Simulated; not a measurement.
# How the smallest direct gap on the k points sampled of Bi₂Te₂Se (R-3m, No. 166; structure not from a measured cell) moves with the method

No measured value is used here.

```json
[
 {"level (code)": "PBEsol+SOC", "value (eV)": "0.25"},
 {"level (code)": "r²SCAN+SOC", "value (eV)": "?"},
 {"level (code)": "HSE06+SOC", "value (eV)": "0.43"},
 {"level (code)": "G0W0@PBEsol", "value (eV)": "0.89"}
]
```

**Question.** Some entries are withheld; supply them.

**Answer.** 
- r²SCAN+SOC, value (eV): 0.36

Computed values are for a static lattice. Spin–orbit coupling is included only where a level's name says +SOC; with heavier elements it mostly lowers gaps and can invert bands. G0W0@PBEsol: filled d or f shells below the valence bands can shift G0W0 gaps through exchange with them, which wasn't tested here. G0W0@PBEsol: a quasiparticle level at a band edge is in doubt. Values are at the PBEsol cell; G0W0@PBEsol is at another cell with a clearly longer c axis, and has no spin–orbit coupling, so its distance from the other rows is not the method's alone. It includes a correction of 0.18 eV to the complete basis. Cutoffs differ between the levels, and so do the k meshes: 10×10×10 for PBEsol and r²SCAN, 6×6×6 for HSE06 and G0W0. The program's density-functional and Hartree–Fock values are scalar-relativistic unless marked +SOC, with PAW data made under PBE.
